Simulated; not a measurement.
System: TlS (I4/mcm, No. 140). Method: dielectric-dependent PBEsol hybrid (PAW).

Run with plane-wave cutoff 460 eV, 4×4×4 k mesh, Fermi–Dirac smearing 0.01 eV, exact-exchange fraction 0.095 as found, scalar-relativistic PAW data made under PBE.

Cell (measured lattice):

Space group I4/mcm (No. 140); a = b = 7.786 Å, c = 6.800 Å, α = β = γ = 90.00°

```
atom  site  symmetry       x       y       z
----  ----  --------  ------  ------  ------
Tl      4b      -42m  0.0000  0.5000  0.2500
Tl      4a       422  0.0000  0.0000  0.2500
S       8h      m.2m  0.3210  0.1790  0.0000
```
(The calculation used a cell of 8 atoms; values per cell refer to that cell.)

### Question
Predict the band gap, smallest direct gap on the k points sampled and Γ–Γ gap.

### Answer

* **band gap**: 0.61 eV
* **smallest direct gap on the k points sampled**: 1.16 eV
* **Γ–Γ gap**: 2.65 eV

Note: cell and atoms aren't relaxed at this level (largest force component 0.38 eV/Å, pressure -1.9 GPa).

Spin–orbit coupling is not included; with these elements it can move the gap by several tenths of an eV or more.

Static lattice: no zero-point or thermal effects.

It cost around 8 core-minutes (rough) of CPU time.
